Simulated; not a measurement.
Input for the program: U-B3LYP/cc-pV(T+d)Z on Cl2, a point of a bond scan (R = 5.436 Å). Files ending in .json are basis or fitting sets from the Basis Set Exchange.

Input:
```yaml
crystal:
  periodic: [false, false, false]
  atoms:
    - {symbol: Cl, position_ang: [-0.00000000, -0.00000000, -1.00673096]}
    - {symbol: Cl, position_ang: [0.00000000, 0.00000000, 4.42961622]}
basis:
  gaussian:
    orbitals: cc-pV_T+d_Z.json
hamiltonian:
  xc: {name: B3LYP}
magnetization: {spin_polarized: true, initial_magnetization: 0}
```

The head of its log:

```
WARN dft: RAYON_NUM_THREADS=1 ignored (pool sized by the plan → 1); use --threads N
Functional definition: B3LYP
integrals: 0.02 GiB planned
650 factors; their error is unknown
mean field: 0.23 GiB planned
mean field evaluation 1: about -25041.9256 eV, gradient 5.0e0 eV
mean field evaluation 2: about -25042.0034 eV, gradient 2.2e0 eV
```

**Question.** What total energy does the run end on?

**Answer.** -920.3495 hartree. Its determinant has ⟨S²⟩ = 1.01, a mixture of spin states.
